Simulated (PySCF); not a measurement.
Isomers of C5H7F. Computed with PySCF 2.14.0, PBE0-D3(BJ)/def2-SVP geometry optimisation, gas phase. Energies are electronic, without zero-point or thermal terms, for one conformer each. No frequencies were run at this level. Point groups hold within 0.08 Å.

Task: Order them by energy at this level, lowest first, and give relative energies in kcal/mol.
A. `C/C=C1\C[C@H]1F`
B. `[CH2:1]=[CH:2]/[CH:3]=[C:4](\[CH3:5])[F:6]` with C1–C2–C3–C4 180°
C. `[F:1][CH:2]=[C:3]1[CH2:4][CH2:5][CH2:6]1` with C2–C3–C4–C5 162°, C3–C4–C5–C6 11°, C4–C5–C6–C3 -11°, C2–C3–C6–C5 -162°
D. `F[C@@H]1C[C@@H]2C[C@@H]21`
E. `[CH2:1]=[C:2]=[C:3]([CH3:4])[CH2:5][F:6]` with C2–C3–C5–F6 -127°
F. HC≡CCF(CH3)2 (`C#CC(C)(F)C`)

Result: B (0.0), D (8.6), C (8.9), E (18.4), A (20.3), F (22.1).

As drawn, the lowest has a C=C bond outside aromatic rings, which the highest lacks; the highest has a C≡C bond, which the lowest lacks. Neighbours under 2.5 kcal/mol apart (F[C@@H]1C[C@@H]2C[C@@H]21 and FC=C1CCC1; C=C=C(C)CF and C/C=C1\C[C@H]1F; C/C=C1\C[C@H]1F and C#CC(C)(C)F) can change places with a better method, another conformer or zero-point energy.

| SMILES | E (Eh) | E rel (kcal/mol) | dipole (D) | point group | A, B, C (MHz) |
| --- | --- | --- | --- | --- | --- |
| C=C/C=C(\C)F | -294.00559 | 0.0 | 1.39 | near Cs | 8411, 1926, 1582 |
| F[C@@H]1C[C@@H]2C[C@@H]21 | -293.99188 | 8.6 | 1.88 | C1 | 6565, 3563, 2961 |
| FC=C1CCC1 | -293.99134 | 8.9 | 1.60 | C1 | 9194, 2309, 1928 |
| C=C=C(C)CF | -293.97624 | 18.4 | 1.52 | C1 | 6119, 2218, 1767 |
| C/C=C1\C[C@H]1F | -293.97328 | 20.3 | 1.89 | C1 | 9017, 1978, 1767 |
| C#CC(C)(C)F | -293.97044 | 22.1 | 1.83 | Cs | 4849, 2765, 2695 |

Task: As an exercise, what shares would exp(−E/RT) give at 1000 K from these electronic energies alone (no entropy, no degeneracies)?

Result: RT = 1.987 kcal/mol: C=C/C=C(\C)F 97.6 %, F[C@@H]1C[C@@H]2C[C@@H]21 1.3 %, FC=C1CCC1 1.1 %, C=C=C(C)CF under 0.1 %, C/C=C1\C[C@H]1F under 0.1 %, C#CC(C)(C)F under 0.1 %.

Timing: 6 timed runs behind this (PBE0-D3(BJ)/def2-SVP geometry optimisation; inputs of 13 atoms) took 16 to 87 s of wall time each (median 24 s), on one thread of Intel Xeon 6975P-C (where recorded). Some hosts were shared with other jobs.
